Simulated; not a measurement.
Born–Oppenheimer molecular dynamics of C$_{3}$H$_{6}$S (10 atoms, charge 0, multiplicity 1). It starts at the highest image of a converged band. Of that band: Beside the main top the profile has a ripple of under 15 meV (maxima at images 4, 8), which may be a very shallow well or noise. Neighbouring images differ by up to 2.1 eV, so the band resolves the path poorly. A vibrational analysis at the climbing image gives one clearly imaginary mode, 1967i cm⁻¹: a first-order saddle point.

Method: RKS PBE0-D4/6-31G.

```yaml
ensemble: NVE (velocity Verlet)
time_step: 0.5 fs
steps_asked: 200
starting_velocities_drawn_for: 300 K
seed: 7686
```

Frames 5 fs apart, positions in Å, forces in eV/Å.

Velocities at 40.0 fs (Å/ps):

```
C -5.79 -0.63 2.12
C 3.16 3.17 -12.42
C -4.86 -4.71 9.45
S 1.37 -0.03 -2.52
H -18.75 13.55 12.97
H 11.10 17.68 11.46
H -0.52 1.20 22.33
H 59.34 22.43 35.12
H 18.64 -32.59 -27.86
H -24.05 4.39 36.33
```

```xyz
10
Properties=species:S:1:pos:R:3:forces:R:3 time_fs=40.0 energy_less_start_eV=-0.498 T=785
C -0.712 0.945 0.154 0.57 -0.13 -1.36
C 0.599 0.261 0.542 -1.08 -1.10 -0.76
C 0.634 -1.034 0.111 2.86 -0.17 -0.94
S 0.277 -1.786 -1.670 4.98 -1.33 1.88
H -0.932 0.535 -0.849 -0.41 -0.23 0.45
H -1.398 0.577 0.884 -1.03 -0.36 0.38
H -1.000 1.973 -0.023 1.23 0.96 0.61
H -0.833 -1.327 -1.573 -6.13 2.09 -0.34
H 1.402 0.558 1.244 -1.12 0.10 0.10
H 1.366 -1.717 0.539 0.12 0.16 -0.04
10
Properties=species:S:1:pos:R:3:forces:R:3 time_fs=45.0 energy_less_start_eV=-0.644 T=923
C -0.734 0.947 0.160 0.15 1.25 1.06
C 0.600 0.262 0.471 -2.00 -1.87 -0.38
C 0.635 -1.057 0.146 2.16 -0.19 -1.70
S 0.295 -1.789 -1.675 -3.01 1.93 2.79
H -1.085 0.559 -0.792 -0.31 0.10 -0.17
H -1.440 0.621 0.975 0.47 0.17 -0.76
H -0.860 2.058 0.139 0.78 -0.71 -0.11
H -1.047 -1.044 -1.456 1.98 -1.56 -1.15
H 1.396 0.462 1.171 -0.57 1.05 0.92
H 1.292 -1.712 0.711 0.35 -0.17 -0.50
10
Properties=species:S:1:pos:R:3:forces:R:3 time_fs=50.0 energy_less_start_eV=-1.049 T=1314
C -0.748 0.968 0.175 0.99 0.20 -0.85
C 0.565 0.229 0.399 -1.19 -0.75 2.20
C 0.680 -1.085 0.147 1.38 -0.33 -2.06
S 0.299 -1.782 -1.660 -2.80 1.61 2.29
H -1.285 0.620 -0.741 0.62 0.94 0.26
H -1.434 0.676 0.963 -0.03 -0.02 0.65
H -0.559 2.044 0.276 -0.57 -0.02 -0.64
H -1.046 -1.004 -1.572 2.22 -1.55 -0.67
H 1.215 0.568 1.251 -0.95 -0.05 -0.52
H 1.296 -1.737 0.766 0.33 -0.02 -0.66
10
Properties=species:S:1:pos:R:3:forces:R:3 time_fs=55.0 energy_less_start_eV=-1.107 T=1373
C -0.746 0.996 0.181 0.19 0.17 -0.22
C 0.503 0.178 0.364 -1.35 -0.72 2.26
C 0.750 -1.116 0.107 -0.21 1.04 -2.11
S 0.290 -1.767 -1.628 5.33 -3.49 2.10
H -1.382 0.864 -0.680 0.11 0.02 -0.74
H -1.403 0.746 1.046 0.43 0.35 -0.23
H -0.367 2.015 0.281 -0.88 0.42 -0.23
H -0.752 -1.192 -1.852 -5.13 3.05 -0.79
H 0.868 0.671 1.267 1.13 -0.88 0.30
H 1.387 -1.776 0.679 0.37 0.04 -0.34
10
Properties=species:S:1:pos:R:3:forces:R:3 time_fs=60.0 energy_less_start_eV=-1.045 T=1311
C -0.740 1.030 0.175 -0.80 1.23 -1.25
C 0.418 0.114 0.377 0.37 -0.47 2.32
C 0.819 -1.127 0.028 -1.16 2.12 -0.97
S 0.299 -1.766 -1.586 -1.98 -0.40 -2.00
H -1.411 1.108 -0.720 0.56 -1.04 0.55
H -1.316 0.879 1.105 -0.45 0.19 -0.48
H -0.360 2.067 0.232 0.02 -0.17 0.18
H -1.016 -1.027 -2.169 2.48 -0.98 1.76
H 0.743 0.574 1.323 1.19 -1.03 0.05
H 1.546 -1.792 0.507 -0.24 0.55 -0.16
10
Properties=species:S:1:pos:R:3:forces:R:3 time_fs=65.0 energy_less_start_eV=-1.689 T=1931
C -0.743 1.082 0.153 1.16 -0.15 1.56
C 0.340 0.041 0.434 1.61 0.19 1.63
C 0.863 -1.096 -0.072 -1.73 2.45 0.10
S 0.297 -1.771 -1.558 -1.38 -1.61 -3.47
H -1.359 1.133 -0.715 -0.52 -0.97 -0.90
H -1.331 1.055 1.075 -0.75 -0.14 -0.22
H -0.350 2.103 0.212 0.73 -0.01 -0.08
H -0.828 -1.021 -2.123 1.39 -0.36 1.33
H 0.865 0.266 1.387 -0.45 0.32 -0.35
H 1.677 -1.701 0.306 -0.05 0.28 0.41
10
Properties=species:S:1:pos:R:3:forces:R:3 time_fs=70.0 energy_less_start_eV=-1.601 T=1844
C -0.732 1.133 0.151 -0.18 -1.86 0.94
C 0.290 -0.028 0.521 0.79 1.38 -0.28
C 0.878 -1.020 -0.168 -0.02 0.79 1.84
S 0.293 -1.793 -1.551 1.10 -3.50 -2.51
H -1.337 0.953 -0.799 1.10 0.31 1.02
H -1.491 1.203 0.981 0.54 -0.12 -0.67
H -0.205 2.111 0.168 -0.16 -0.58 -0.45
H -0.553 -0.908 -1.893 -2.23 2.06 -0.97
H 0.917 0.024 1.406 -0.57 1.32 0.71
H 1.774 -1.533 0.189 -0.37 0.21 0.36
10
Properties=species:S:1:pos:R:3:forces:R:3 time_fs=75.0 energy_less_start_eV=-0.876 T=1149
C -0.716 1.146 0.169 1.51 -2.90 0.78
C 0.258 -0.069 0.607 0.26 2.66 -0.38
C 0.888 -0.926 -0.229 0.22 0.01 3.00
S 0.293 -1.835 -1.563 -2.62 2.58 -2.77
H -1.135 0.811 -0.755 -0.35 0.23 -1.25
H -1.582 1.332 0.784 -0.02 0.13 0.77
H -0.075 2.017 0.035 -0.18 0.18 0.04
H -0.674 -0.500 -1.846 1.44 -2.95 -0.06
H 0.830 0.058 1.541 -0.41 0.48 -0.26
H 1.812 -1.332 0.157 0.15 -0.40 0.12
10
Properties=species:S:1:pos:R:3:forces:R:3 time_fs=80.0 energy_less_start_eV=-1.172 T=1430
C -0.680 1.106 0.195 -0.43 -1.53 -2.22
C 0.231 -0.059 0.683 0.10 2.43 -1.53
C 0.904 -0.832 -0.231 0.46 -1.21 3.35
S 0.275 -1.860 -1.594 -0.37 2.06 -0.34
H -0.962 0.755 -0.855 -0.46 0.61 1.00
H -1.613 1.462 0.703 1.04 -0.56 -0.01
H 0.003 1.936 -0.082 -0.36 0.01 0.80
H -0.509 -0.713 -1.826 -0.31 -1.01 -0.74
H 0.670 0.205 1.646 0.57 -0.46 -0.13
H 1.858 -1.211 0.149 -0.24 -0.34 -0.18
10
Properties=species:S:1:pos:R:3:forces:R:3 time_fs=85.0 energy_less_start_eV=-1.270 T=1522
C -0.647 1.036 0.185 -0.42 1.28 -1.44
C 0.209 -0.004 0.731 1.94 -0.04 -1.38
C 0.924 -0.762 -0.170 -0.98 -1.82 1.46
S 0.261 -1.877 -1.627 1.29 1.22 1.41
H -0.914 0.802 -0.828 -0.85 -0.45 -0.71
H -1.482 1.491 0.670 -0.81 -0.29 0.93
H 0.020 1.877 -0.034 0.23 0.40 0.41
H -0.581 -0.933 -2.042 -0.94 0.57 -0.64
H 0.620 0.263 1.711 0.44 -0.48 -0.22
H 1.877 -1.180 0.116 0.12 -0.39 0.19
10
Properties=species:S:1:pos:R:3:forces:R:3 time_fs=90.0 energy_less_start_eV=-0.443 T=730
C -0.631 0.995 0.145 -2.82 3.87 0.09
C 0.225 0.051 0.751 2.66 -1.95 -0.86
C 0.931 -0.730 -0.080 -0.12 -3.17 -0.70
S 0.256 -1.889 -1.649 -1.52 3.66 -0.03
H -1.029 0.784 -0.872 0.41 -0.07 0.78
H -1.448 1.415 0.787 0.16 -0.71 -0.44
H 0.050 1.882 0.101 -0.59 -0.07 -0.62
H -0.915 -0.919 -2.402 2.39 -1.85 1.59
H 0.667 0.225 1.732 -0.09 0.25 -0.03
H 1.889 -1.225 0.121 -0.48 0.03 0.24
10
Properties=species:S:1:pos:R:3:forces:R:3 time_fs=95.0 energy_less_start_eV=-1.152 T=1409
C -0.659 1.018 0.112 -0.33 0.51 2.57
C 0.287 0.074 0.753 0.03 0.52 -0.80
C 0.932 -0.759 -0.003 -0.07 -3.31 -2.56
S 0.242 -1.875 -1.672 1.38 0.71 1.65
H -1.091 0.734 -0.830 0.17 -0.15 -0.45
H -1.433 1.211 0.847 -0.77 0.40 -0.12
H -0.031 1.908 0.104 -0.41 0.68 -0.80
H -0.742 -1.292 -2.419 -0.16 0.73 0.28
H 0.703 0.233 1.747 -0.17 0.46 -0.01
H 1.836 -1.296 0.184 0.34 -0.54 0.23
```

Of the whole run (100 fs, mean temperature of the second half 1379 K): The conserved energy stayed within 0.71 meV per atom of its start (net change -0.58 meV per atom), so the integration is sound. The system heated up, since it started high on the potential surface and ran downhill. A run of 0.1 ps of so small a system gives no equilibrium averages. The orbitals stay closed-shell, which can raise the energy where a bond breaks towards radicals; this wasn't checked here. Limits of this set-up: no polarisation functions.

Time of the run: 7.6 min on 1 thread of Arm Neoverse V1, with other jobs on the host, peak memory 0.11 GiB.
